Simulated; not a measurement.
Program: an electronic-structure code.

Input file:

```yaml
crystal:
  periodic: [false, false, false]
  atoms:
    - { symbol: Si, position_ang: [0.109247, 0.094976, -0.149535] }
    - { symbol: H, position_ang: [0.490209, -0.330602, 1.221522] }
    - { symbol: H, position_ang: [1.265641, -0.041419, -1.082207] }
    - { symbol: H, position_ang: [-0.456006, 1.465256, -0.200753] }
    - { symbol: H, position_ang: [-0.917663, -0.887531, -0.681036] }
    - { symbol: O, position_ang: [-2.538119, 0.001681, 1.440134] }
    - { symbol: Al, position_ang: [-2.869636, -0.955976, 0.027414] }
    - { symbol: H, position_ang: [-2.85186, -2.540062, 0.145909] }
    - { symbol: H, position_ang: [-3.457943, -0.16046, -1.207441] }
    - { symbol: H, position_ang: [-2.34157, -0.384062, 2.294492] }
basis:
  gaussian: { orbitals: def2-SVPD }
hamiltonian:
  xc: pbe0
neb:
  order_check: false
  images: 6
  f_tol: 0.03
  max_iterations: 8
  climbing: false
  final_atoms:
    - { symbol: Si, position_ang: [-0.17980691, 0.005732, -0.74407669] }
    - { symbol: H, position_ang: [-0.66806602, 0.56141648, 2.98335691] }
    - { symbol: H, position_ang: [0.92577595, -0.67358642, -0.00548379] }
    - { symbol: H, position_ang: [-0.10884468, 1.47601369, -0.4941553] }
    - { symbol: H, position_ang: [-0.01466347, -0.24636431, -2.208148] }
    - { symbol: O, position_ang: [-1.63673544, -0.57561083, -0.21829848] }
    - { symbol: Al, position_ang: [-3.157477, -1.32298791, -0.02807109] }
    - { symbol: H, position_ang: [-3.70399204, -2.23232732, -1.20513236] }
    - { symbol: H, position_ang: [-3.92722632, -1.06044822, 1.32981654] }
    - { symbol: H, position_ang: [-1.09666407, 0.32996383, 2.39869127] }
  initial_path: idpp
  relax_end_points: true
```

Launched with:

```bash
$ dft run input.yaml --threads 4 --pin off --max-ram 5120MiB --backend cpu --events-out ev --progress --plain --runs-dir out
```

Q: What does the program answer?

A: The program refused the input.

```
Error: invalid value for `basis.gaussian`: such a run doesn't read neb.relax_end_points; remove what it names
```

Run time: the PBE0/def2-SVPD path search behind this (10 atoms in its input) lasted 0.02 s of wall time on 4 threads of Arm Neoverse V2. The host was shared with other jobs. The program was a development build.
